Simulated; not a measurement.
Input file for the program: R-r2SCAN/def2-TZVPPD on SO2 (SMILES O=S=O). Files ending in .json are basis or fitting sets from the Basis Set Exchange.

Input:
```yaml
crystal:
  periodic: [false, false, false]
  atoms:
    - {symbol: O, position_ang: [1.09761530, 0.96675209, 0.72807596]}
    - {symbol: S, position_ang: [0.47023651, 0.35730536, -0.41449356]}
    - {symbol: O, position_ang: [-0.91787710, -0.00945617, -0.32984835]}
basis:
  gaussian:
    orbitals: def2-TZVPPD.json
hamiltonian:
  xc: {name: r2SCAN}
scf: {lower_state_search: off}
```

It printed:

```
WARN dft: RAYON_NUM_THREADS=2 ignored (pool sized by the plan → 2); use --threads N
Functional definition: r2SCAN
these checks for a lower state are left out or cut short: stability, starts, cluster_reference, orbital_swaps, neighbouring_geometries, increment
integrals: 0.04 GiB planned
686 factors; their error is unknown
mean field: 0.37 GiB planned
mean field evaluation 1: about -14919.7186 eV, gradient 7.4e1 eV
mean field evaluation 2: about -14876.0879 eV, gradient 1.7e2 eV
mean field evaluation 4: about -14928.6338 eV, gradient 4.5e0 eV
mean field evaluation 8: about -14928.6705 eV, gradient 1.7e-1 eV
mean field evaluation 16: about -14928.6609 eV, gradient 3.4e-6 eV
mean field -14928.66091029 eV, -548.6181694434 hartree, gradient 3.2e-6 eV, S^2 0.000000; 0 other end points of the search recorded, 0 dependent functions left out
reference -14928.66092643 eV, -548.6181700365 hartree; 16, 16 occupied and 115, 115 virtual orbitals, 686 factors
Total energy: -14928.66092643 eV, -548.6181700365 hartree
Checks for a lower state left out: stability, starts, cluster_reference, orbital_swaps, neighbouring_geometries, increment
```

The run converged.

Cost: very roughly 1.2 core-seconds.
